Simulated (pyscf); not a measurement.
Optimised with ωB97X-D3(BJ)/def2-SVP in PySCF.

Problem. For the elementary gas-phase step H₂N–Hf(Cl)(Cl)–Cl + hydrogen (H₂) → ammonia (NH₃) + Cl–HfH(Cl)–Cl (singlet surface; Hf–N, H–H broken, H–N, H–Hf formed), what barrier and reaction energy does ωB97M-D3(BJ)/def2-TZVP give, measured from the separated reactants?

Solution. ΔE‡ = 1.17 eV, ΔE = +1.01 eV. Zero-point energy shifts the barrier by +0.12 eV. It is a four-centre exchange, with an imaginary mode of 1348i cm⁻¹. On the product side the descent ends in an adduct with a Hf–N contact (not fully relaxed), 1.29 eV under the separated species and 1.30 eV under the saddle at ωB97X-D3(BJ)/def2-TZVP. What is counted as broken (Hf–N) persists as a longer contact in the product adduct; parting that adduct is a step of its own. At the saddle there is also a short H–Hf contact that neither side keeps. One saddle was located; it need not be the lowest between these sides. Elements past Kr carry the def2 core potentials, without spin-orbit coupling.
